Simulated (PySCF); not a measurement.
Vertical ionisation energy: calculation against experiment

These are calculated values, ωB97X-D3(BJ)/ma-def2-TZVP in PySCF (grid level 2) at geometries from PBE0-D3(BJ)/ma-def2-SVP. ωB97X-D3(BJ) is ωB97X-V with D3(BJ) in place of VV10.

| molecule | computed / eV | measured / eV | difference |
| --- | --- | --- | --- |
| 1,2-dithiolane, `C1CSSC1` (C3H6S2) | 7.98 | 8.25 | -0.27 |
| imidazole, `c1c[nH]cn1` (C3H4N2) | 8.94 | 8.87 | 0.07 |
| `CC(C)=N` (C3H7N) | 9.88 | 10.00 | -0.12 |
| methyl acrylate, `C=CC(=O)OC` (C4H6O2) | 11.21 | 10.73 | 0.48 |
| aluminum bromide, `[Br][Al]([Br])[Br]` (AlBr3) | 11.15 | 10.91 | 0.24 |
| trimethylsilyl fluoride, `C[Si](C)(C)F` (C3H9FSi) | 10.99 | 11.00 | -0.01 |
| methyl chloride, `CCl` (CH3Cl) | 11.41 | 11.29 | 0.12 |
| `[O][O]` (O2, triplet) | 12.80 | 12.32 | 0.48 |

Measured values: NIST Chemistry WebBook, evaluated or the median of agreeing entries (photoelectron band maxima). Mean signed difference 0.12 eV, mean absolute 0.22 eV, over these rows.

methyl acrylate, oxygen: the gap is larger than usual, and may come from another state, site, conformer or species, from an onset or band maximum that doesn't mark the energy named, from the functional or basis, or from an outlying measurement.

What do calculation and experiment give for 3-bromothiophene, `Brc1ccsc1` (C4H3BrS)?

Computed 8.97 eV, measured 8.97 eV.

Timing: 9 timed runs behind this (inputs of 2 to 14 atoms) took 14 s to 43 min of wall time each (median 12 min), on one thread of various AMD EPYC, Arm Neoverse and Intel Xeon processors. The hosts were shared, so the times are rough.
